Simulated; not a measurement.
Job for the program: U-CCSD(T)/cc-pV(D+d)Z on H3Si (SMILES [SiH3]), 2S+1 = 2, a point of a bond scan (R = 1.186 Å). Files ending in .json are basis or fitting sets from the Basis Set Exchange.

Input:
```yaml
crystal:
  periodic: [false, false, false]
  atoms:
    - {symbol: Si, position_ang: [-0.00039066, 0.00003853, 0.08029000]}
    - {symbol: H, position_ang: [-0.45954988, 1.03053419, -0.28642859]}
    - {symbol: H, position_ang: [1.40562591, -0.14536868, -0.36778657]}
    - {symbol: H, position_ang: [-0.82581695, -1.14332879, -0.37816514]}
basis:
  gaussian:
    orbitals: cc-pV_D+d_Z.json
magnetization: {spin_polarized: true, initial_magnetization: 1}
correlation: {method: ccsd_t, electrons: outside_noble_gas}
scf: {omitted_lower_state_checks: [cluster_reference]}
```

Output:

```
WARN dft: RAYON_NUM_THREADS=1 ignored (pool sized by the plan → 1); use --threads N
Functional definition: HF
these checks for a lower state are left out or cut short: cluster_reference
integrals: 0.01 GiB planned
384 factors; integrals over basis functions are off by at most 1.1e-3 eV
mean field: 0.06 GiB planned
mean field evaluation 1: about -7906.4849 eV, gradient 7.5e0 eV
mean field evaluation 2: about -7906.4855 eV, gradient 7.5e0 eV
mean field evaluation 4: about -7907.1511 eV, gradient 6.2e-1 eV
mean field evaluation 8: about -7907.1602 eV, gradient 1.6e-4 eV
mean field -7907.16020129 eV, -290.5827777317 hartree, gradient 9.9e-7 eV, S^2 0.754500; 0 other end points of the search recorded, 0 dependent functions left out
5 core orbitals not correlated
reference -7907.16020129 eV, -290.5827777317 hartree; 4, 3 occupied and 29, 30 virtual orbitals, 384 factors
second order -2.57376731 eV of doubles, -0.00000000 eV of singles
coupled cluster: 0.08 GiB planned
cycle   1  -3.10328931 eV  change   -5.3e-1 eV  update   5.1e-2
cycle   2  -3.29148868 eV  change   -1.9e-1 eV  update   1.8e-2
cycle   3  -3.29592771 eV  change   -4.4e-3 eV  update   5.1e-3
cycle   4  -3.29612064 eV  change   -1.9e-4 eV  update   1.4e-3
cycle   5  -3.29582963 eV  change    2.9e-4 eV  update   5.3e-4
cycle   6  -3.29587482 eV  change   -4.5e-5 eV  update   1.9e-4
cycle   7  -3.29598022 eV  change   -1.1e-4 eV  update   5.1e-5
cycle   8  -3.29595317 eV  change    2.7e-5 eV  update   1.5e-5
cycle   9  -3.29595389 eV  change   -7.2e-7 eV  update   5.5e-6
perturbative correction -0.05590446 eV, -0.0020544511 hartree
Total energy: -7910.51205965 eV, -290.7059562543 hartree
Checks for a lower state left out: cluster_reference
```

Self-consistency was reached.

Cost: around 1.1 core-seconds (rough).
